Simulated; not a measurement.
in.yaml

```yaml
crystal:
  periodic: [false, false, false]
  atoms:
    - {symbol: S, position_ang: [0.000000, 0.000000, 0.000000]}
    - {symbol: Li, position_ang: [0.000000, 0.000000, 5.376000]}
basis:
  gaussian: {orbitals: cc-pVDZ}
total_charge: 1
magnetization: {spin_polarized: true, initial_magnetization: 2}
hamiltonian: {xc: {name: B3LYP}}
correlation: {method: ccsd_t, electrons: valence}
output: {forces: true}
```

```sh
$ dft run in.yaml --threads 1 --pin off --events-out ev --progress --plain --max-ram 2393MiB
```

Log:

```
322 factors; integrals over basis functions are off by at most 3.1e-4 eV
mean field evaluation 1: about -11030.0076 eV, gradient 1.6e1 eV
mean field evaluation 2: about -11030.0196 eV, gradient 1.6e1 eV
mean field evaluation 4: about -11031.8811 eV, gradient 3.5e-1 eV
mean field evaluation 8: about -11031.8779 eV, gradient 2.0e-2 eV
mean field evaluation 16: about -11031.8779 eV, gradient 4.4e-6 eV
mean field evaluation 32: about -11031.7787 eV, gradient 2.4e0 eV
mean field -11031.87787074 eV, -405.4140340742 hartree, gradient 4.4e-6 eV, S^2 2.002818; 4 other end points of the search recorded, 0 dependent functions left out
5 core orbitals not correlated: weight in the atoms' cores, before any rotation towards them, 1.000 or more for the frozen orbitals, at most 0.000 for the correlated occupied ones
reference -11013.32609078 eV, -404.7322687357 hartree; 5, 3 occupied and 22, 24 virtual orbitals, 322 factors
second order -2.33679440 eV of doubles, -0.05302126 eV of singles
cycle   1  -2.76027256 eV  change   -3.7e-1 eV  update   3.7e-2
cycle   2  -2.85506262 eV  change   -9.5e-2 eV  update   1.2e-2
cycle   3  -2.86095814 eV  change   -5.9e-3 eV  update   3.1e-3
cycle   4  -2.86198562 eV  change   -1.0e-3 eV  update   1.8e-3
cycle   5  -2.86211792 eV  change   -1.3e-4 eV  update   5.5e-4
cycle   6  -2.86208893 eV  change    2.9e-5 eV  update   3.2e-4
cycle   7  -2.86203999 eV  change    4.9e-5 eV  update   1.4e-4
cycle   8  -2.86203778 eV  change    2.2e-6 eV  update   7.5e-5
cycle   9  -2.86205304 eV  change   -1.5e-5 eV  update   3.2e-5
cycle  10  -2.86205114 eV  change    1.9e-6 eV  update   1.5e-5
cycle  11  -2.86205330 eV  change   -2.2e-6 eV  update   6.1e-6
cycle  12  -2.86205388 eV  change   -5.8e-7 eV  update   1.8e-6
cycle  13  -2.86205390 eV  change   -2.3e-8 eV  update   8.5e-7
cycle  14  -2.86205418 eV  change   -2.8e-7 eV  update   3.6e-7
cycle  15  -2.86205424 eV  change   -5.9e-8 eV  update   1.2e-7
cycle  16  -2.86205426 eV  change   -2.4e-8 eV  update   6.0e-8
cycle  17  -2.86205428 eV  change   -1.9e-8 eV  update   2.6e-8
perturbative correction -0.03333280 eV, -0.0012249578 hartree
the calculation of the forces begins
Total energy: -11016.22147786 eV, -404.8386722483 hartree
Atom 0 at     0.000000     0.000000     0.000000 Å, force    -0.000000    -0.000000     0.069164 eV/Å
Atom 1 at     0.000000     0.000000     5.376000 Å, force     0.000000    -0.000000    -0.069164 eV/Å
Dipole moment:    -0.000000     0.000000     4.442492 e Å
```

Forces (eV/Å):
```
S    0.000  0.000  0.069
Li   0.000  0.000 -0.069
```

Ran on 1 thread of Arm Neoverse V1, shared host: 4.1 s wall, 0.14 GiB peak host memory.
